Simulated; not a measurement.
A made-up structure of C4H3, doublet:

| atom | x (Å) | y (Å) | z (Å) |
| --- | --- | --- | --- |
| C1 | 0.1979 | -2.2955 | 1.1637 |
| C2 | 0.3721 | -1.2048 | 0.5379 |
| C3 | 0.4795 | 0.1069 | 0.1019 |
| C4 | -0.5437 | 0.7483 | -0.5178 |
| H5 | 1.4218 | 0.6281 | 0.2571 |
| H6 | 0.1768 | -3.3329 | 1.3805 |
| H7 | -1.4923 | 0.2491 | -0.6745 |

It is relaxed with PBE-D4/def2-SVP and then PBE0-D4/def2-TZVP. Atoms count as bonded within 1.22 times the sum of their covalent radii (H–H: 0.88 Å). The end point is not checked to be a true minimum.

(1) Does its bonding change? (A judgement: the text doesn't fix the answer.)

## Answers

(1) Computed: No: no bond forms or breaks.

Where it ends: The first stage lowers the energy by 0.32 eV in 7 steps. It ends as C₄H₃ ([CH][C][CH][CH]):
```csv
atom,x (Å),y (Å),z (Å)
C1,0.2874,-2.3539,1.0759
C2,0.3527,-1.2377,0.6326
C3,0.4476,0.0832,0.1146
C4,-0.5414,0.6882,-0.5050
H5,1.3984,0.5980,0.2510
H6,0.2266,-3.3418,1.4671
H7,-1.5591,0.4632,-0.7875
```

Labels in which every atom is bracketed show which atoms are joined, not bond orders.

For scale, one of the runs: PBE0-D4/def2-TZVP relaxation, 142 basis functions, launched by `dft run in.yaml --threads 2 --pin off --events-out ev --progress --plain --max-ram 4352MiB`. Hardware: 2 CPU threads of an Intel Xeon Platinum 8259CL, shared host. Wall time about 40 s.
